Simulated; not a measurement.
**C₃H₄ with the probe H2O: a probe moved round a molecule**

Aim: map the energy of C₃H₄ (SMILES C1=CC1) with the probe H2O over two coordinates, and find its wells, ridges and stiffness.

Program: an electronic-structure code. Level of theory: RKS PBE-D4/def2-SVPD. These are calculated values, not measurements.

### 1 Starting geometry

SMILES `C1=CC1`, 7 atoms, charge 0, spin multiplicity 1.

Atoms are counted from 1 here; the program's logs count them from 0.

Bond lengths: C1–C2 1.307 Å, C1–C3 1.513 Å, C1–H4 1.093 Å, C2–C3 1.513 Å, C2–H5 1.093 Å, C3–H6 1.108 Å, C3–H7 1.108 Å. Angles: C2–C1–C3 64.4°, C2–C1–H4 149.8°, C3–C1–H4 145.8°, C1–C2–C3 64.4°, C1–C2–H5 149.8°, C3–C2–H5 145.8°, C1–C3–C2 51.2°, C1–C3–H6 119.7°, C1–C3–H7 119.7°, C2–C3–H6 119.7°, C2–C3–H7 119.7°, H6–C3–H7 113.3°.

Coordinates:

```xyz
7
charge 0, multiplicity 1
C    -0.75386   -0.26280   -0.38611
C     0.22837    0.55728   -0.65429
C     0.35255   -0.20870    0.64447
H    -1.71139   -0.71199   -0.66164
H     0.69044    1.29326   -1.31708
H     0.18157    0.31154    1.60790
H     1.07363   -1.04659    0.72104
```

This geometry comes from a loose relaxation at PBE in a small basis, which is not shown.

### 2 Relaxing the molecule

The input, input.yaml:

```yaml
crystal:
  periodic: [false, false, false]
  atoms:
    - { symbol: C, position_ang: [-0.753859, -0.262797, -0.386113] }
    - { symbol: C, position_ang: [0.228374, 0.557276, -0.654285] }
    - { symbol: C, position_ang: [0.352548, -0.208696, 0.644472] }
    - { symbol: H, position_ang: [-1.711395, -0.711994, -0.661638] }
    - { symbol: H, position_ang: [0.690436, 1.293261, -1.317078] }
    - { symbol: H, position_ang: [0.181571, 0.311541, 1.607902] }
    - { symbol: H, position_ang: [1.073625, -1.04659, 0.72104] }
basis:
  gaussian: { orbitals: def2-SVPD }
hamiltonian:
  xc: pbe
  dispersion: d4
output:
  forces: true
relax:
  f_tol: 0.003
  max_steps: 120
```

Started as:

```sh
dft run input.yaml --threads 1 --pin off --max-ram 2560MiB --backend cpu --events-out ev --progress --plain --runs-dir out
```

The log of the run (excerpt; [...] marks lines left out):

```text
Warning: RAYON_NUM_THREADS=1 ignored (pool sized by the plan → 1); use --threads N
[...]
Functional definition: PBE
[...]
763 factors; their error is unknown
[...]
mean field -3166.96103494 eV, -116.3836713908 hartree, gradient 3.9e-5 eV, S^2 0.000000; 0 other end points of the search recorded, 0 dependent functions left out
[...]
reference -3166.96106517 eV, -116.3836725017 hartree; 11, 11 occupied and 81, 81 virtual orbitals, 763 factors
relax step   1: F+E_penalty+E_count = -3167.04639367 eV  Δ(F+E_penalty+E_count) = +0.000e0 eV  max|allowed force component| = 2.280e-2 eV/Å  Δτ_max = 0.0000 Å  (25 SCF iters, accepted)
[...]
relax step   2: F+E_penalty+E_count = -3167.04640560 eV  Δ(F+E_penalty+E_count) = -1.193e-5 eV  max|allowed force component| = 6.030e-3 eV/Å  Δτ_max = 0.0004 Å  (31 SCF iters, accepted)
[...]
relax step   3: F+E_penalty+E_count = -3167.04640679 eV  Δ(F+E_penalty+E_count) = -1.181e-6 eV  max|allowed force component| = 9.468e-4 eV/Å  Δτ_max = 0.0002 Å  (31 SCF iters, accepted)
763 factors; their error is unknown
[...]
mean field -3166.96105091 eV, -116.3836719777 hartree, gradient 9.3e-6 eV, S^2 0.000000; 1 other end points of the search recorded, 0 dependent functions left out
[...]
reference -3166.96108114 eV, -116.3836730887 hartree; 11, 11 occupied and 81, 81 virtual orbitals, 763 factors
Total energy: -3167.04643702 eV, -116.3868098591 hartree
Atom 0 at    -0.753895    -0.262964    -0.385959 Å, force     0.000419     0.000065     0.000226 eV/Å
Atom 1 at     0.228663     0.557493    -0.654289 Å, force     0.000414     0.000105     0.000585 eV/Å
Atom 2 at     0.352725    -0.208728     0.644532 Å, force     0.000221    -0.000362     0.000276 eV/Å
Atom 3 at    -1.711642    -0.712095    -0.661616 Å, force     0.000125     0.000444    -0.000538 eV/Å
Atom 4 at     0.690448     1.293652    -1.317471 Å, force    -0.000947    -0.000266    -0.000587 eV/Å
Atom 5 at     0.181525     0.311329     1.607746 Å, force    -0.000154     0.000139     0.000051 eV/Å
Atom 6 at     1.073477    -1.046686     0.721356 Å, force    -0.000079    -0.000125    -0.000013 eV/Å
Dipole moment:    -0.045845     0.026554    -0.086814 e Å
```

It took 12 s on 1 thread of Intel Xeon Platinum 8259CL at 2.50GHz (Skylake/Cascade Lake), shared host; peak memory 0.16 GiB.

Energy and force along the way:

```tsv
step	energy from step 1 (eV)	largest force component (eV/Å)
1	0.0000	0.0228
2	0.0000	0.0060
3	0.0000	0.0009
```

Bonds that changed most:

```tsv
bond	before (Å)	after (Å)	change (Å)
C1–C2	1.307	1.308	+0.001
C3–H6	1.108	1.108	-0.000
C2–H5	1.093	1.093	+0.000
C1–H4	1.093	1.093	+0.000
C2–C3	1.513	1.513	+0.000
C3–H7	1.108	1.108	-0.000
C1–C3	1.513	1.513	+0.000
```

### 3 The part H2O alone

The input, input.yaml:

```yaml
crystal:
  periodic: [false, false, false]
  atoms:
    - { symbol: H, position_ang: [-0.004442, 0.0, -0.009228] }
    - { symbol: O, position_ang: [-0.003186, 0.0, 0.962675] }
    - { symbol: H, position_ang: [0.937628, 0.0, 1.206553] }
basis:
  gaussian: { orbitals: def2-SVPD }
hamiltonian:
  xc: pbe
  dispersion: d4
output:
  forces: true
relax:
  f_tol: 0.003
  max_steps: 120
```

Started as:

```sh
dft run input.yaml --threads 1 --pin off --max-ram 2560MiB --backend cpu --events-out ev --progress --plain --runs-dir out
```

The log of the run (excerpt; [...] marks lines left out):

```text
Warning: RAYON_NUM_THREADS=1 ignored (pool sized by the plan → 1); use --threads N
[...]
[... 1 set-up line as earlier in the session ...]
[...]
313 factors; their error is unknown
[...]
mean field -2076.11827441 eV, -76.2959393412 hartree, gradient 1.7e-5 eV, S^2 0.000000; 0 other end points of the search recorded, 0 dependent functions left out
[...]
reference -2076.11830484 eV, -76.2959404595 hartree; 5, 5 occupied and 34, 34 virtual orbitals, 313 factors
relax step   1: F+E_penalty+E_count = -2076.12364083 eV  Δ(F+E_penalty+E_count) = +0.000e0 eV  max|allowed force component| = 2.038e-2 eV/Å  Δτ_max = 0.0000 Å  (23 SCF iters, accepted)
[...]
relax step   2: F+E_penalty+E_count = -2076.12365244 eV  Δ(F+E_penalty+E_count) = -1.161e-5 eV  max|allowed force component| = 1.180e-2 eV/Å  Δτ_max = 0.0003 Å  (15 SCF iters, accepted)
[...]
relax step   3: F+E_penalty+E_count = -2076.12365866 eV  Δ(F+E_penalty+E_count) = -6.226e-6 eV  max|allowed force component| = 7.533e-4 eV/Å  Δτ_max = 0.0005 Å  (16 SCF iters, accepted)
313 factors; their error is unknown
[...]
mean field -2076.11829027 eV, -76.2959399239 hartree, gradient 3.4e-5 eV, S^2 0.000000; 1 other end points of the search recorded, 0 dependent functions left out
[...]
reference -2076.11832069 eV, -76.2959410419 hartree; 5, 5 occupied and 34, 34 virtual orbitals, 313 factors
Total energy: -2076.12368909 eV, -76.2961383267 hartree
Atom 0 at    -0.003664    -0.000000    -0.008914 Å, force    -0.000140     0.000000    -0.000753 eV/Å
Atom 1 at    -0.003854     0.000000     0.963193 Å, force    -0.000555    -0.000000     0.000430 eV/Å
Atom 2 at     0.937518     0.000000     1.205721 Å, force     0.000694     0.000000     0.000324 eV/Å
Dipole moment:     0.302693    -0.000000    -0.234546 e Å
```

Run time: 1.2 s. Hardware: 1 thread of Intel Xeon Platinum 8259CL at 2.50GHz (Skylake/Cascade Lake), shared host; peak memory 0.1 GiB.

Energy and force along the way:

```tsv
step	energy from step 1 (eV)	largest force component (eV/Å)
1	0.0000	0.0204
2	0.0000	0.0118
3	0.0000	0.0008
```

Bonds that changed most:

```tsv
bond	before (Å)	after (Å)	change (Å)
O2–H3	0.972	0.972	+0.000
H1–O2	0.972	0.972	+0.000
```

### 4 Plan of the scan

The probe is moved over a plane parallel to the molecule's main plane, 3.43 Å above it (x and y are the axes of that plane, centred on the molecule).

The axes are (1) x of the probe's H atom: 9 values from −2.56 Å; (2) y of the probe's H atom: 9 values from −2.56 Å.

Nothing else is relaxed (molecule and probe rigid, the probe upright with H nearest the plane). Energies count from molecule and probe far apart, each relaxed in its own basis (no counterpoise correction). Points are written as (first, second).

The probe H2O moves over a plane: parallel to the molecule's main plane, 3.43 Å above it. The molecule is turned into the frame of its main axes, as the inputs below show.

Of the runs on the grid, 3 are shown in the steps below; the others differ only in the two coordinates.

### 5 Point (−0.64 Å, 0.00 Å)

The input, input.yaml:

```yaml
crystal:
  periodic: [false, false, false]
  atoms:
    - { symbol: C, position_ang: [-0.45485, -0.653933, 0.0] }
    - { symbol: C, position_ang: [-0.454802, 0.653956, 0.0] }
    - { symbol: C, position_ang: [0.909652, -2.3e-05, 0.0] }
    - { symbol: H, position_ang: [-1.004901, -1.598617, -9.0e-06] }
    - { symbol: H, position_ang: [-1.004652, 1.598758, 2.0e-05] }
    - { symbol: H, position_ang: [1.518918, -3.6e-05, 0.925389] }
    - { symbol: H, position_ang: [1.518888, -1.0e-06, -0.925413] }
    - { symbol: H, position_ang: [-0.64, 0.0, 3.43] }
    - { symbol: O, position_ang: [-0.64, 0.0, 4.402107] }
    - { symbol: H, position_ang: [0.30142, 0.0, 4.64445] }
basis:
  gaussian: { orbitals: def2-SVPD }
hamiltonian:
  xc: pbe
  dispersion: d4
output:
  forces: true
```

Started as:

```sh
dft run input.yaml --threads 1 --pin off --max-ram 2560MiB --backend cpu --events-out ev --progress --plain --runs-dir out
```

The log of the run (excerpt; [...] marks lines left out):

```text
Warning: RAYON_NUM_THREADS=1 ignored (pool sized by the plan → 1); use --threads N
[...]
[... 1 set-up line as earlier in the session ...]
[...]
1076 factors; their error is unknown
[...]
mean field -5243.12854356 eV, -192.6814200556 hartree, gradient 1.8e-5 eV, S^2 0.000000; 0 other end points of the search recorded, 0 dependent functions left out
[...]
reference -5243.12859121 eV, -192.6814218068 hartree; 16, 16 occupied and 115, 115 virtual orbitals, 1076 factors
Total energy: -5243.23083003 eV, -192.6851790142 hartree
Atom 0 at    -0.454850    -0.653933     0.000000 Å, force    -0.007702    -0.062705     0.045930 eV/Å
Atom 1 at    -0.454802     0.653956     0.000000 Å, force    -0.007399     0.063270     0.046132 eV/Å
Atom 2 at     0.909652    -0.000023     0.000000 Å, force     0.020646    -0.000117    -0.013643 eV/Å
Atom 3 at    -1.004901    -1.598617    -0.000009 Å, force    -0.004983    -0.004423    -0.013025 eV/Å
Atom 4 at    -1.004652     1.598758     0.000020 Å, force    -0.005327     0.004151    -0.013054 eV/Å
Atom 5 at     1.518918    -0.000036     0.925389 Å, force     0.017144    -0.000041    -0.012345 eV/Å
Atom 6 at     1.518888    -0.000001    -0.925413 Å, force    -0.012480    -0.000135     0.025873 eV/Å
Atom 7 at    -0.640000     0.000000     3.430000 Å, force    -0.003118    -0.000002    -0.077080 eV/Å
Atom 8 at    -0.640000     0.000000     4.402107 Å, force     0.003388     0.000003     0.015223 eV/Å
Atom 9 at     0.301420     0.000000     4.644450 Å, force    -0.000169    -0.000001    -0.004010 eV/Å
Dipole moment:     0.202385     0.000031    -0.281276 e Å
```

It took 3.2 s on 1 thread of Intel Xeon Platinum 8259CL at 2.50GHz (Skylake/Cascade Lake), shared host; peak memory 0.15 GiB.

On the map this point reads −60.7 meV.

### 6 The run at (1.28 Å, −0.64 Å)

input.yaml: that of step 5 with these lines changed.

```diff
@@ -10,5 +10,5 @@
     - { symbol: H, position_ang: [1.518888, -1.0e-06, -0.925413] }
-    - { symbol: H, position_ang: [-0.64, 0.0, 3.43] }
-    - { symbol: O, position_ang: [-0.64, 0.0, 4.402107] }
-    - { symbol: H, position_ang: [0.30142, 0.0, 4.64445] }
+    - { symbol: H, position_ang: [1.28, -0.64, 3.43] }
+    - { symbol: O, position_ang: [1.28, -0.64, 4.402107] }
+    - { symbol: H, position_ang: [2.22142, -0.64, 4.64445] }
 basis:
```

Started as:

```sh
dft run input.yaml --threads 1 --pin off --max-ram 2560MiB --backend cpu --events-out ev --progress --plain --runs-dir out
```

The log of the run (excerpt; [...] marks lines left out):

```text
Warning: RAYON_NUM_THREADS=1 ignored (pool sized by the plan → 1); use --threads N
[...]
[... 1 set-up line as earlier in the session ...]
[...]
1076 factors; their error is unknown
[...]
mean field -5243.10961055 eV, -192.6807242802 hartree, gradient 2.9e-5 eV, S^2 0.000000; 0 other end points of the search recorded, 0 dependent functions left out
[...]
reference -5243.10965632 eV, -192.6807259622 hartree; 16, 16 occupied and 115, 115 virtual orbitals, 1076 factors
Total energy: -5243.21017878 eV, -192.6844200947 hartree
Atom 0 at    -0.454850    -0.653933     0.000000 Å, force    -0.000003     0.003515     0.005632 eV/Å
Atom 1 at    -0.454802     0.653956     0.000000 Å, force     0.010912    -0.008914     0.022569 eV/Å
Atom 2 at     0.909652    -0.000023     0.000000 Å, force    -0.082075    -0.016582    -0.055557 eV/Å
Atom 3 at    -1.004901    -1.598617    -0.000009 Å, force     0.001973     0.000298    -0.002416 eV/Å
Atom 4 at    -1.004652     1.598758     0.000020 Å, force     0.007163    -0.001672    -0.002020 eV/Å
Atom 5 at     1.518918    -0.000036     0.925389 Å, force     0.053270     0.016644     0.033632 eV/Å
Atom 6 at     1.518888    -0.000001    -0.925413 Å, force     0.019646    -0.000912     0.035719 eV/Å
Atom 7 at     1.280000    -0.640000     3.430000 Å, force    -0.008504     0.014461    -0.043220 eV/Å
Atom 8 at     1.280000    -0.640000     4.402107 Å, force    -0.005965    -0.006834     0.012062 eV/Å
Atom 9 at     2.221420    -0.640000     4.644450 Å, force     0.003583    -0.000003    -0.006400 eV/Å
Dipole moment:     0.172286     0.009648    -0.268468 e Å
```

Wall time 3.1 s (1 thread of Intel Xeon Platinum 8259CL at 2.50GHz (Skylake/Cascade Lake), shared host); peak memory 0.15 GiB.

That is −40.1 meV from the zero.

### 7 The run at (1.28 Å, −1.92 Å)

input.yaml: that of step 6 with these lines changed.

```diff
@@ -10,5 +10,5 @@
     - { symbol: H, position_ang: [1.518888, -1.0e-06, -0.925413] }
-    - { symbol: H, position_ang: [1.28, -0.64, 3.43] }
-    - { symbol: O, position_ang: [1.28, -0.64, 4.402107] }
-    - { symbol: H, position_ang: [2.22142, -0.64, 4.64445] }
+    - { symbol: H, position_ang: [1.28, -1.92, 3.43] }
+    - { symbol: O, position_ang: [1.28, -1.92, 4.402107] }
+    - { symbol: H, position_ang: [2.22142, -1.92, 4.64445] }
 basis:
```

Started as:

```sh
dft run input.yaml --threads 1 --pin off --max-ram 2560MiB --backend cpu --events-out ev --progress --plain --runs-dir out
```

The log of the run (excerpt; [...] marks lines left out):

```text
Warning: RAYON_NUM_THREADS=1 ignored (pool sized by the plan → 1); use --threads N
[...]
[... 1 set-up line as earlier in the session ...]
[...]
1076 factors; their error is unknown
[...]
mean field -5243.09808483 eV, -192.6803007181 hartree, gradient 2.9e-5 eV, S^2 0.000000; 0 other end points of the search recorded, 0 dependent functions left out
[...]
reference -5243.09813315 eV, -192.6803024939 hartree; 16, 16 occupied and 115, 115 virtual orbitals, 1076 factors
Total energy: -5243.19485478 eV, -192.6838569480 hartree
Atom 0 at    -0.454850    -0.653933     0.000000 Å, force    -0.011414    -0.003539     0.003009 eV/Å
Atom 1 at    -0.454802     0.653956     0.000000 Å, force     0.007149    -0.015066     0.018061 eV/Å
Atom 2 at     0.909652    -0.000023     0.000000 Å, force    -0.013751    -0.018700    -0.024046 eV/Å
Atom 3 at    -1.004901    -1.598617    -0.000009 Å, force    -0.007496     0.002803    -0.005003 eV/Å
Atom 4 at    -1.004652     1.598758     0.000020 Å, force     0.005512    -0.002095    -0.001089 eV/Å
Atom 5 at     1.518918    -0.000036     0.925389 Å, force     0.017683     0.021426     0.025778 eV/Å
Atom 6 at     1.518888    -0.000001    -0.925413 Å, force     0.007569     0.000439     0.010006 eV/Å
Atom 7 at     1.280000    -1.920000     3.430000 Å, force    -0.004214     0.017415    -0.026254 eV/Å
Atom 8 at     1.280000    -1.920000     4.402107 Å, force    -0.002788    -0.002911     0.003851 eV/Å
Atom 9 at     2.221420    -1.920000     4.644450 Å, force     0.001750     0.000227    -0.004314 eV/Å
Dipole moment:     0.182937     0.017058    -0.249915 e Å
```

Run time: 6.2 s. Hardware: 1 thread of Intel Xeon Platinum 8259CL at 2.50GHz (Skylake/Cascade Lake), shared host; peak memory 0.15 GiB.

Energy on the map's scale: −24.7 meV.

### 8 The map

60 points were computed, 21 more follow by symmetry. Energies in meV, from molecule and probe far apart, each relaxed in its own basis (no counterpoise correction):

```csv
"y of the probe's H atom (Å) ↓, x of the probe's H atom (Å) →",−2.56,−1.92,−1.28,−0.64,0.00,0.64,1.28,1.92,2.56
2.56,−7.0,−10.6,−13.9,−16.1,−17.0,−16.9,−15.7,−13.4,−10.2
1.92,−14.7,−20.7,−25.8,−28.6,−28.8,−27.4,−24.7,−20.7,−15.5
1.28,−23.6,−32.4,−39.6,−42.9,−41.9,−38.4,−33.6,−27.8,−21.1
0.64,−30.9,−42.2,−51.6,−55.5,−52.8,−46.7,−40.1,−32.7,−26.1
0.00,−33.7,−46.1,−56.6,−60.7,−57.3,−50.0,−42.8,−35.3,−29.4
−0.64,−30.9,−42.2,−51.6,−55.5,−52.8,−46.7,−40.1,−32.7,−26.1
−1.28,−23.6,−32.4,−39.6,−42.9,−41.9,−38.4,−33.6,−27.8,−21.1
−1.92,−14.7,−20.7,−25.8,−28.6,−28.8,−27.4,−24.7,−20.7,−15.6
−2.56,−7.0,−10.6,−13.9,−16.1,−17.0,−16.9,−15.7,−13.4,−10.2
```

On the same grid, dipole moment (D):

```tsv
y of the probe's H atom (Å) ↓, x of the probe's H atom (Å) →	−2.56	−1.92	−1.28	−0.64	0.00	0.64	1.28	1.92	2.56
2.56	1.55	1.56	1.55	1.54	1.52	1.50	1.48	1.46	1.45
1.92	1.58	1.59	1.59	1.58	1.55	1.52	1.49	1.47	1.45
1.28	1.62	1.63	1.64	1.62	1.58	1.54	1.51	1.48	1.46
0.64	1.64	1.66	1.67	1.65	1.61	1.57	1.53	1.50	1.46
0.00	1.65	1.67	1.68	1.66	1.62	1.58	1.54	1.51	1.47
−0.64	1.64	1.66	1.67	1.65	1.61	1.57	1.53	1.50	1.46
−1.28	1.62	1.63	1.64	1.62	1.58	1.54	1.51	1.48	1.46
−1.92	1.58	1.59	1.59	1.58	1.55	1.52	1.49	1.47	1.45
−2.56	1.55	1.56	1.55	1.54	1.52	1.50	1.48	1.46	1.45
```

The largest force on an atom (eV/Å) at each point:

```tsv
y of the probe's H atom (Å) ↓, x of the probe's H atom (Å) →	−2.56	−1.92	−1.28	−0.64	0.00	0.64	1.28	1.92	2.56
2.56	0.021	0.028	0.032	0.031	0.027	0.025	0.025	0.025	0.022
1.92	0.035	0.045	0.050	0.048	0.041	0.036	0.038	0.039	0.035
1.28	0.050	0.062	0.070	0.066	0.054	0.046	0.063	0.071	0.062
0.64	0.060	0.074	0.083	0.079	0.064	0.061	0.100	0.111	0.090
0.00	0.062	0.076	0.084	0.079	0.067	0.070	0.119	0.132	0.104
−0.64	0.060	0.074	0.083	0.079	0.064	0.061	0.101	0.111	0.090
−1.28	0.050	0.062	0.070	0.066	0.054	0.046	0.063	0.071	0.062
−1.92	0.035	0.045	0.050	0.048	0.041	0.036	0.038	0.039	0.035
−2.56	0.021	0.028	0.032	0.031	0.027	0.025	0.024	0.025	0.022
```

### 9 What came out

```
                       quantity                                                                                value
                   lowest point                                                         (−0.64 Å, 0.00 Å), −60.7 meV
         highest computed point                                        (−2.56 Å, −2.56 Å), 53.7 meV above the lowest
              dipole moment (D)      1.45 at (2.56 Å, 2.56 Å) to 1.68 at (−1.28 Å, 0.00 Å); 1.66 at the lowest point
largest force on an atom (eV/Å)  0.021 at (−2.56 Å, −2.56 Å) to 0.132 at (1.92 Å, 0.00 Å); 0.079 at the lowest point
        time for the whole task                                                     6.3 min on 1 thread, shared host
```

What this shows: The lowest computed point is at (−0.64 Å, 0.00 Å), −60.7 meV from molecule and probe far apart, each relaxed in its own basis (no counterpoise correction). The grid is coarse, so the true minimum lies between grid points and may sit elsewhere than the lowest one. No other kind of well shows on this grid. The highest computed point, (−2.56 Å, −2.56 Å), lies 53.7 meV above the lowest. Near the minimum the curvatures are about 0.02 and 0.028 eV/Å² along the soft and the stiff direction. Without a counterpoise correction the wells come out somewhat too deep.
